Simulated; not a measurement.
## Molecular dynamics of C₃H₆N₂O

The input (input.yaml):

```yaml
crystal:
  periodic: [false, false, false]
  atoms:
    - { symbol: C, position_ang: [-0.477425, -1.062008, 0.970626] }
    - { symbol: "N", position_ang: [0.548854, -0.060153, 0.496249] }
    - { symbol: C, position_ang: [0.984767, -0.338776, -0.97847] }
    - { symbol: "N", position_ang: [0.361879, 0.996341, -1.454988] }
    - { symbol: C, position_ang: [-0.056093, 1.116467, -0.191926] }
    - { symbol: O, position_ang: [-0.738428, 2.100997, 0.451566] }
    - { symbol: H, position_ang: [-0.014369, -2.005123, 1.268652] }
    - { symbol: H, position_ang: [-1.268092, -1.298371, 0.213297] }
    - { symbol: H, position_ang: [-0.922096, -0.583252, 1.840292] }
    - { symbol: H, position_ang: [2.087116, -0.446777, -0.985606] }
    - { symbol: H, position_ang: [0.478137, -1.239261, -1.343621] }
    - { symbol: H, position_ang: [-1.113911, 2.643265, -0.326761] }
basis:
  gaussian: { orbitals: STO-3G }
hamiltonian:
  xc: pbe0
  dispersion: d4
md:
  timestep: 2.5
  n_steps: 40
  ensemble: nve_milne
  temperature: 1000.0
  initial_velocities: maxwell_boltzmann
  seed: 435184
scf:
  lower_state_search: "off"
```

Launched with:

```bash
$ dft run input.yaml --threads 1 --pin off --max-ram 2048MiB --backend cpu --events-out ev --progress --plain --runs-dir out
```

It goes on from the last frame of an earlier run, with new velocities.

Output, in part (step lines, the closing report, with atoms numbered from 0):

```
md step     0: t =     0.00 fs  T =  1000.0 K  F+E_penalty+E_count = -8119.77036709 eV  E_kin = 1.292600 eV  conserved = -8118.47776710 eV  (15 SCF iters)
md step    33: t =    82.50 fs  T = 2412144.4 K  F+E_penalty+E_count = -8067.90659994 eV  E_kin = 3117.937794 eV  conserved = -4949.96880544 eV  (135 SCF iters)
md step    34: t =    85.00 fs  T = 2455251.2 K  F+E_penalty+E_count = -8064.45466725 eV  E_kin = 3173.657689 eV  conserved = -4890.79697824 eV  (139 SCF iters)
md step    35: t =    87.50 fs  T = 482268.8 K  F+E_penalty+E_count = -8063.55111351 eV  E_kin = 623.380650 eV  conserved = -7440.17046319 eV  (131 SCF iters)
md step    36: t =    90.00 fs  T = 2408576.2 K  F+E_penalty+E_count = -8063.87057578 eV  E_kin = 3113.325625 eV  conserved = -4950.54495124 eV  (121 SCF iters)
md step    37: t =    92.50 fs  T = 2452737.1 K  F+E_penalty+E_count = -8063.90726278 eV  E_kin = 3170.407913 eV  conserved = -4893.49934978 eV  (130 SCF iters)
md step    38: t =    95.00 fs  T = 482587.1 K  F+E_penalty+E_count = -8063.08557639 eV  E_kin = 623.792122 eV  conserved = -7439.29345471 eV  (133 SCF iters)
md step    39: t =    97.50 fs  T = 2407614.2 K  F+E_penalty+E_count = -8062.51131074 eV  E_kin = 3112.082059 eV  conserved = -4950.42925136 eV  (80 SCF iters)
[... lines left out ...]
md step    40: t =   100.00 fs  T = 2453139.2 K  F+E_penalty+E_count = -8063.16157262 eV  E_kin = 3170.927740 eV  conserved = -4892.23383286 eV  (102 SCF iters)
Total energy: -8063.16161820 eV, -296.3157240614 hartree
Atom 0 at    12.790660    -8.527853   -36.316554 Å, force     0.000038    -0.000034    -0.000053 eV/Å
Atom 1 at     0.151213     0.164340     0.643757 Å, force     0.305698     2.838234     4.048813 eV/Å
Atom 2 at    -0.748625    -1.339529     0.963724 Å, force     3.207500     5.322316    -1.046663 eV/Å
Atom 3 at     0.672075     1.401142     1.034130 Å, force    -4.543691    -9.976325    -3.719900 eV/Å
Atom 4 at     1.512879     2.476406     2.386962 Å, force     0.640965     2.797764    -2.861616 eV/Å
Atom 5 at     1.720932     3.357710     1.558468 Å, force     0.389524    -0.982004     3.579353 eV/Å
Atom 6 at  -159.800766    46.734293   415.298280 Å, force     0.000002    -0.000001    -0.000008 eV/Å
Atom 7 at    42.404104     5.293238     1.141328 Å, force    -0.000134    -0.000101    -0.000259 eV/Å
Atom 8 at   -24.183478    10.473566    29.919887 Å, force     0.000304    -0.000338    -0.000548 eV/Å
Atom 9 at    15.912487   -21.869524   -70.287081 Å, force     0.000060     0.000135     0.000351 eV/Å
Atom 10 at    -3.233745   -13.279103    -8.400299 Å, force    -0.000271     0.000356     0.000523 eV/Å
Atom 11 at   -65.810707    25.707514   -30.782597 Å, force     0.000003    -0.000002     0.000007 eV/Å
Dipole moment:     4.168845    -1.777702    -8.714480 e Å
```

The steps, from the saved trajectory:

```json
{"time (fs)": "0.0", "T (K)": "1000", "potential energy less start (eV)": "0.000", "conserved less start (meV/atom)": "0.00"}
{"time (fs)": "2.5", "T (K)": "620", "potential energy less start (eV)": "0.886", "conserved less start (meV/atom)": "32.94"}
{"time (fs)": "5.0", "T (K)": "1042", "potential energy less start (eV)": "0.771", "conserved less start (meV/atom)": "68.77"}
{"time (fs)": "7.5", "T (K)": "677", "potential energy less start (eV)": "0.798", "conserved less start (meV/atom)": "31.77"}
{"time (fs)": "10.0", "T (K)": "1269", "potential energy less start (eV)": "5.613", "conserved less start (meV/atom)": "496.71"}
{"time (fs)": "12.5", "T (K)": "86791", "potential energy less start (eV)": "16.809", "conserved less start (meV/atom)": "10641.86"}
{"time (fs)": "15.0", "T (K)": "43877", "potential energy less start (eV)": "22.264", "conserved less start (meV/atom)": "6473.84"}
{"time (fs)": "17.5", "T (K)": "44050", "potential energy less start (eV)": "22.526", "conserved less start (meV/atom)": "6514.42"}
{"time (fs)": "20.0", "T (K)": "70943", "potential energy less start (eV)": "23.775", "conserved less start (meV/atom)": "9515.25"}
{"time (fs)": "22.5", "T (K)": "156148", "potential energy less start (eV)": "63.218", "conserved less start (meV/atom)": "21980.19"}
{"time (fs)": "25.0", "T (K)": "3340232", "potential energy less start (eV)": "33.919", "conserved less start (meV/atom)": "362517.53"}
{"time (fs)": "27.5", "T (K)": "377036", "potential energy less start (eV)": "33.071", "conserved less start (meV/atom)": "43261.25"}
{"time (fs)": "30.0", "T (K)": "2286997", "potential energy less start (eV)": "38.224", "conserved less start (meV/atom)": "249425.29"}
{"time (fs)": "32.5", "T (K)": "2321620", "potential energy less start (eV)": "38.706", "conserved less start (meV/atom)": "253195.02"}
{"time (fs)": "35.0", "T (K)": "434660", "potential energy less start (eV)": "40.109", "conserved less start (meV/atom)": "50054.73"}
{"time (fs)": "37.5", "T (K)": "2283433", "potential energy less start (eV)": "37.825", "conserved less start (meV/atom)": "249008.18"}
{"time (fs)": "40.0", "T (K)": "2315344", "potential energy less start (eV)": "40.680", "conserved less start (meV/atom)": "252683.41"}
{"time (fs)": "42.5", "T (K)": "433200", "potential energy less start (eV)": "46.192", "conserved less start (meV/atom)": "50404.48"}
{"time (fs)": "45.0", "T (K)": "2337281", "potential energy less start (eV)": "54.429", "conserved less start (meV/atom)": "256192.17"}
{"time (fs)": "47.5", "T (K)": "2525728", "potential energy less start (eV)": "51.524", "conserved less start (meV/atom)": "276248.92"}
{"time (fs)": "50.0", "T (K)": "474255", "potential energy less start (eV)": "50.777", "conserved less start (meV/atom)": "55208.78"}
{"time (fs)": "52.5", "T (K)": "2418001", "potential energy less start (eV)": "50.431", "conserved less start (meV/atom)": "264553.84"}
{"time (fs)": "55.0", "T (K)": "2463471", "potential energy less start (eV)": "50.570", "conserved less start (meV/atom)": "269463.35"}
{"time (fs)": "57.5", "T (K)": "480012", "potential energy less start (eV)": "51.017", "conserved less start (meV/atom)": "55848.98"}
{"time (fs)": "60.0", "T (K)": "2412249", "potential energy less start (eV)": "53.585", "conserved less start (meV/atom)": "264197.11"}
{"time (fs)": "62.5", "T (K)": "2456005", "potential energy less start (eV)": "55.369", "conserved less start (meV/atom)": "269059.01"}
{"time (fs)": "65.0", "T (K)": "480400", "potential energy less start (eV)": "54.012", "conserved less start (meV/atom)": "56140.43"}
{"time (fs)": "67.5", "T (K)": "2408912", "potential energy less start (eV)": "54.316", "conserved less start (meV/atom)": "263898.55"}
{"time (fs)": "70.0", "T (K)": "2455487", "potential energy less start (eV)": "54.311", "conserved less start (meV/atom)": "268915.08"}
{"time (fs)": "72.5", "T (K)": "484968", "potential energy less start (eV)": "52.206", "conserved less start (meV/atom)": "56481.93"}
{"time (fs)": "75.0", "T (K)": "2408903", "potential energy less start (eV)": "52.248", "conserved less start (meV/atom)": "263725.23"}
{"time (fs)": "77.5", "T (K)": "2456796", "potential energy less start (eV)": "51.345", "conserved less start (meV/atom)": "268808.91"}
{"time (fs)": "80.0", "T (K)": "484168", "potential energy less start (eV)": "52.443", "conserved less start (meV/atom)": "56415.51"}
{"time (fs)": "82.5", "T (K)": "2412144", "potential energy less start (eV)": "51.864", "conserved less start (meV/atom)": "264042.41"}
{"time (fs)": "85.0", "T (K)": "2455251", "potential energy less start (eV)": "55.316", "conserved less start (meV/atom)": "268973.40"}
{"time (fs)": "87.5", "T (K)": "482269", "potential energy less start (eV)": "56.219", "conserved less start (meV/atom)": "56525.61"}
{"time (fs)": "90.0", "T (K)": "2408576", "potential energy less start (eV)": "55.900", "conserved less start (meV/atom)": "263994.40"}
{"time (fs)": "92.5", "T (K)": "2452737", "potential energy less start (eV)": "55.863", "conserved less start (meV/atom)": "268748.20"}
{"time (fs)": "95.0", "T (K)": "482587", "potential energy less start (eV)": "56.685", "conserved less start (meV/atom)": "56598.69"}
{"time (fs)": "97.5", "T (K)": "2407614", "potential energy less start (eV)": "57.259", "conserved less start (meV/atom)": "264004.04"}
{"time (fs)": "100.0", "T (K)": "2453139", "potential energy less start (eV)": "56.609", "conserved less start (meV/atom)": "268853.66"}
```

The run went to its last step. The conserved energy changed by up to 360000 meV per atom, so the integration failed: the time step of 2.5 fs is too long for the fastest motions that this run met, and the later frames carry no physical meaning.

Parted: C1–N2 1.51 → 40.02 Å, C1–H7 1.09 → 486.62 Å, C1–H8 1.12 → 49.71 Å, C1–H9 1.09 → 78.20 Å, N2–C5 1.49 → 3.20 Å, C3–N4 1.55 → 3.09 Å. Joined: N2–N4 2.23 → 1.40 Å. It ends as C + CN2 + CO + H + H + H + H + H + H. Pairs count as bonded within 1.25 times the sum of covalent radii (0.12 Å more for H–H).

Last frame:

```xyz
12
Properties=species:S:1:pos:R:3
C 12.791 -8.528 -36.317
N 0.151 0.164 0.644
C -0.749 -1.339 0.964
N 0.672 1.401 1.034
C 1.513 2.476 2.387
O 1.721 3.358 1.558
H -159.801 46.734 415.298
H 42.404 5.293 1.141
H -24.183 10.474 29.920
H 15.912 -21.869 -70.287
H -3.234 -13.279 -8.400
H -65.811 25.707 -30.783
```

Run time: 2.7 min on 1 thread of Arm Neoverse V1, with other jobs on the host, peak memory 0.11 GiB.
